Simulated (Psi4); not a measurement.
# C3H2N (SMILES C#CC=[N]) at UMP2/cc-pCVTZ (density fitting with def2-universal-jkfit, density fitting for correlation, C-PCM ethanol)

We compute the energy of C3H2N. The job is set up through a Python script.

Program for the calculation: Psi4 1.11.

## (1) The structure to begin with

C3H2N: 6 atoms, total charge 0, spin state doublet. As SMILES, `C#CC=[N]`. The coordinates come from a GFN2-xTB relaxation.

Bond lengths: C1–C2 1.200 Å, C2–C3 1.424 Å, C3–N4 1.226 Å, C1–H5 1.050 Å, C3–H6 1.105 Å. Angles: C1–C2–C3 179.0°, C2–C3–N4 128.6°, C2–C1–H5 179.3°, C2–C3–H6 111.3°, N4–C3–H6 120.1°.

## (2) A single-point energy at UMP2/cc-pCVTZ (density fitting with def2-universal-jkfit, density fitting for correlation, C-PCM ethanol)

c3h2n.xyz

```xyz
6
C3H2N
C      1.037570    -0.555660    -0.979260
C      0.219620    -0.118800    -0.217820
C     -0.744390     0.382350     0.702250
N     -1.463420    -0.243910     1.472710
H      1.746480    -0.949390    -1.646080
H     -0.795850     1.485420     0.668190
```

run.py

```python
import psi4

psi4.set_memory(1600000000)
psi4.set_num_threads(1)
psi4.set_output_file('output.dat', False)

with open('c3h2n.xyz') as f:
    atoms = ''.join(f.readlines()[2:])
mol = psi4.geometry('0 2\n' + atoms + 'symmetry c1')

options = {'basis': 'cc-pCVTZ', 'reference': 'uhf', 'scf_type': 'df', 'freeze_core': True, 'mp2_type': 'df', 'df_basis_scf': 'def2-universal-jkfit', 'pcm': True}
psi4.set_options(options)
psi4.pcm_helper("""
  Units = Angstrom
  Medium {
    SolverType = CPCM
    Solvent = Ethanol
  }
  Cavity {
    Type = GePol
    RadiiSet = Bondi
    Scaling = True
    Area = 0.4
    Mode = Implicit
  }
""")

e = psi4.energy("mp2")
print('E =', round(e, 9))
```

Launch:

```
$ python run.py
```

output.dat:

```text
[...]
  Running in c1 symmetry.
[...]
  Nuclear repulsion =   83.731757509913436
[...]
  Multiplicity = 2
[...]
  Nalpha       = 14
  Nbeta        = 13
[...]
    Number of basis functions: 200
[...]
   @DF-UHF iter   1:  -169.07215155562363   -1.15103e+00   1.77964e-03 ADIIS/DIIS
[...]
   @DF-UHF iter  26:  -169.16935561983328   -1.43814e-11   5.01892e-09 DIIS
[...]
   @S^2 Observed:                1.102922235E+00
[...]
    Orbital Energies [Eh]
    ---------------------
    Alpha Occupied:
       1A    -15.621704     2A    -11.293375     3A    -11.264024
       4A    -11.245181     5A     -1.290550     6A     -1.065057
       7A     -0.882970     8A     -0.741119     9A     -0.706209
      10A     -0.621709    11A     -0.559490    12A     -0.480512
      13A     -0.427215    14A     -0.424735
    Alpha Virtual:
      15A      0.099743    16A      0.161669    17A      0.171722
      18A      0.194538    19A      0.268078    20A      0.286702
      21A      0.304355    22A      0.418682    23A      0.432120
      24A      0.432297    25A      0.450863    26A      0.490518
[...]
  @DF-UHF Final Energy:  -169.16935561983328
   => Energetics <=
    Nuclear Repulsion Energy =             83.7317575099134359
    One-Electron Energy =                -393.4031394393963410
    Two-Electron Energy =                 140.5098304975344377
    PCM Polarization Energy =              -0.0078041878848272
    Total Energy =                       -169.1693556198332828
  UHF NO Occupations:
  HONO-2 :   12  A 1.9740788
[...]
 Multipole Moments:
 ------------------------------------------------------------------------------------
     Multipole            Electronic (a.u.)      Nuclear  (a.u.)        Total (a.u.)
 ------------------------------------------------------------------------------------
 L = 1.  Multiply by 2.5417464519 to convert [e a0] to [Debye]
 Dipole X            :         -0.6104187            1.3769782            0.7665595
 Dipole Y            :         -0.2187459            0.7328428            0.5140969
 Dipole Z            :          0.6134867           -1.4140138           -0.8005271
 Magnitude           :                                                    1.2217826
[...]
```

On the terminal:

```text
E = -169.755420483
```

Run time: 35 s. Hardware: 1 thread of Intel Xeon Platinum 8259CL at 2.50GHz (Skylake/Cascade Lake), shared host; peak memory 0.44 GiB.

## (3) Results

At UMP2/cc-pCVTZ (density fitting with def2-universal-jkfit, density fitting for correlation, C-PCM ethanol), 4 core orbitals frozen:

| quantity | value |
| --- | --- |
| total energy | -169.75542 Eh |
| HOMO energy (Hartree–Fock orbitals) (highest over α and β) | -10.99 eV |
| LUMO energy (Hartree–Fock orbitals) (lowest over α and β) | 2.71 eV |
| correlation energy (4 core orbitals frozen) | -586.1 mEh |
| solvent term in the energy | -20.5 kJ/mol |
| ⟨S²⟩ of the reference determinant | 1.103 |

In words: ⟨S²⟩ is 1.10 where a pure doublet has 0.75: the reference is spin-contaminated.
